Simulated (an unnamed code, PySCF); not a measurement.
Species: CH$_{4}$BO$_{2}$, net charge 0, doublet state. It need not be the lowest isomer of its formula. 
Geometry from a B3LYP-D3(BJ)/def2-TZVP (unnamed code) optimisation:
```
O
B 1 1.3392
O 2 1.3546 1 121.01
H 3 0.9606 2 113.48 1 180.00
C 1 1.4242 2 123.67 3 -180.00
H 5 1.0900 1 108.60 2 -120.71
H 5 1.0900 6 109.15 1 118.24
H 5 1.0910 6 109.58 7 120.01
```
Charge 0, spin multiplicity 2.


Property: enthalpy of formation at 298 K (from the atomisation energy, B3LYP-D3(BJ)/def2-TZVP harmonic zero-point and thermal terms from PySCF, and the atoms' enthalpies of formation in the G2/97 table, which holds older values for B and Si; no spin-orbit terms, and no core term in the frozen-core levels), in eV. Valence correlation only, unless marked. UHF or UKS for open shells. No spin-orbit coupling. No relativistic terms. The coupled-cluster limit lacks core correlation, which all-electron functionals hold. CBS(X,Y): correlation extrapolated as X^-3; Hartree-Fock from the larger set (for Q and 5 zeta extrapolated as (X+1)exp(-9√X)).

```csv
level,program,enthalpy of formation at 298 K (eV)
BLYP/def2-TZVPD,unnamed code,-3.89
HSE06/def2-TZVPD,unnamed code,-4.00
wB97X-V/def2-TZVPD,unnamed code,-3.88
MP2/6-31G*,unnamed code,-1.83
"MP2/CBS(def2-TZVPP,def2-QZVPP)",unnamed code,-4.83
CCSD/def2-TZVPP,unnamed code,-2.57
"CCSD(T)/CBS(cc-pVQZ,cc-pV5Z)",unnamed code,-3.87
```
